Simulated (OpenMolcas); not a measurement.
# C4H9Cl (2-chlorobutane): HF/def2-SVPD (Cholesky decomposition)

What is the energy change on altering one bond length of C4H9Cl (2-chlorobutane) at HF/def2-SVPD (Cholesky decomposition)? 

Program for the calculation: OpenMolcas 26.06.

**1. The system as given**

C4H9Cl: 14 atoms, total charge 0, spin state singlet. SMILES: `CCC(C)Cl`. Geometry: relaxed at GFN2-xTB. This is one conformer, not always the lowest.

Bond lengths: C1–C2 1.523 Å, C2–C3 1.523 Å, C3–C4 1.518 Å, C3–Cl5 1.799 Å, C1–H6 1.087 Å, C1–H7 1.087 Å, C1–H8 1.088 Å, C2–H9 1.093 Å, C2–H10 1.092 Å, C3–H11 1.094 Å, C4–H12 1.088 Å, C4–H13 1.088 Å, C4–H14 1.087 Å. Some angles: C1–C2–C3 112.8°, C2–C3–C4 112.7°, C2–C3–Cl5 109.3°, C4–C3–Cl5 108.4°, C1–C2–H9 109.5°, C1–C2–H10 109.7°, C3–C2–H9 107.7°, C3–C2–H10 109.1°, C2–C1–H6 110.3°, C2–C1–H7 110.4°.

**2. A single-point energy at HF/def2-SVPD (Cholesky decomposition)**

coord.xyz reads:

```xyz
14

C     -0.902700     1.686170     0.349510
C      0.166150     0.606600     0.461880
C     -0.128070    -0.607190    -0.410340
C      0.874490    -1.729660    -0.208510
Cl    -0.094330    -0.119140    -2.141130
H     -0.652120     2.532030     0.984580
H     -0.981940     2.036510    -0.676260
H     -1.872040     1.298560     0.656850
H      0.231020     0.264090     1.497750
H      1.137660     1.019330     0.182500
H     -1.146150    -0.964380    -0.231920
H      0.827540    -2.082840     0.819770
H      1.883180    -1.377410    -0.412030
H      0.657300    -2.562680    -0.872650
```

job.input reads:

```
&gateway
baslib=$CurrDir
coord=coord.xyz
basis=def2-SVPD
group=NoSym
&seward
high
&scf
prorbitals=0
```

The basis set def2-SVPD is read from a file made from the Basis Set Exchange's data (not shown).

Launch:

```
$ export MOLCAS_MEM=1860
$ pymolcas job.input > job.log
```

The log of the run:

```text
--- Start Module: gateway ---
[...]
--- Stop Module: gateway /rc=_RC_ALL_IS_WELL_ ---
--- Start Module: seward ---
[...]
      Basis functions          179
--- Stop Module: seward /rc=_RC_ALL_IS_WELL_ ---
[...]
--- Start Module: scf ---
[...]
       Convergence after  11 Iterations
[...]
::    Total SCF energy                               -615.9768825374
[...]
      Total spin, S                                     0.0000000000
[...]
      Total electronic charge=   50.000000
      Total            charge=   -0.000000
[...]
      Dipole Moment (debye):
      Origin of the operator (angstrom)=   -0.0336   -0.0492   -0.7670
                   X=  8.1432E-02               Y= -5.0830E-01               Z=  2.2980E+00           Total=  2.3549E+00
      Quadrupole Moment (debye*angstrom):
[...]
--- Stop Module: scf /rc=_RC_ALL_IS_WELL_ ---
[...]
```

Run time: 56 s. Hardware: 1 thread of Arm Neoverse V2, shared host; peak memory 0.25 GiB.

**3. The distorted shape, same level**

coord.xyz reads:

```xyz
14

C     -0.832277     2.215927    -1.192873
C      0.236573     1.136357    -1.080503
C     -0.057647    -0.077433    -1.952723
C      0.944913    -1.199903    -1.750893
Cl    -0.023907     0.410617    -3.683513
H     -0.581697     3.061787    -0.557803
H     -0.911517     2.566267    -2.218643
H     -1.801617     1.828317    -0.885533
H      0.301443     0.793847    -0.044633
H      1.208083     1.549087    -1.359883
H     -1.075727    -0.434623    -1.774303
H      0.827540    -2.082840     0.819770
H      1.953603    -0.847653    -1.954413
H      0.727723    -2.032923    -2.415033
```

job.input reads:

```
* C4H9Cl Hartree-Fock

&GATEWAY
  BasLib=$CurrDir
  Coord=coord.xyz
  Basis=def2-SVPD
  Group=NoSym

&SEWARD
  High

&SCF
  PrOrbitals=0
```

The basis set def2-SVPD is read from a file made from the Basis Set Exchange's data (not shown).

Launch:

```
$ export MOLCAS_MEM=1860
$ pymolcas job.input > job.log
```

The log of the run:

```text
--- Start Module: gateway ---
[...]
--- Stop Module: gateway /rc=_RC_ALL_IS_WELL_ ---
--- Start Module: seward ---
[...]
      Basis functions          179
--- Stop Module: seward /rc=_RC_ALL_IS_WELL_ ---
[...]
--- Start Module: scf ---
[...]
       Convergence after  13 Iterations
[...]
::    Total SCF energy                               -615.7394894838
[...]
      Total spin, S                                     0.0000000000
[...]
      Total electronic charge=   50.000000
      Total            charge=   -0.000000
[...]
      Dipole Moment (debye):
      Origin of the operator (angstrom)=    0.0360    0.4747   -2.2925
                   X= -1.5433E-01               Y=  1.0600E+00               Z= -8.3656E-01           Total=  1.3591E+00
      Quadrupole Moment (debye*angstrom):
[...]
--- Stop Module: scf /rc=_RC_ALL_IS_WELL_ ---
[...]
```

Run time: 61 s. Hardware: 1 thread of Arm Neoverse V2, shared host; peak memory 0.25 GiB.

**4. What came out**

At HF/def2-SVPD (Cholesky decomposition):

```
                                                          quantity          value
                                         first shape: total energy  -615.97688 Eh
                                        first shape: dipole moment         2.35 D
                                          first shape: HOMO energy      -11.61 eV
                                          first shape: LUMO energy        2.70 eV
                                        first shape: HOMO–LUMO gap       14.31 eV
                                     distorted shape: total energy  -615.73949 Eh
                                    distorted shape: dipole moment         1.36 D
                                      distorted shape: HOMO energy       -8.55 eV
                                      distorted shape: LUMO energy       -0.72 eV
                                    distorted shape: HOMO–LUMO gap        7.82 eV
energy change with the C4–H12 bond stretched from 1.088 to 2.721 Å       6.460 eV
```

One bond (distorted shape) is far stretched, which a spin-restricted single reference describes badly; a broken-symmetry solution may lie lower. With the C4–H12 bond stretched from 1.088 to 2.721 Å the energy rises by 6.46 eV (623 kJ/mol). The first shape isn't relaxed at this level, so the change isn't measured from a minimum. A restricted reference can't describe the breaking bond well at this length.
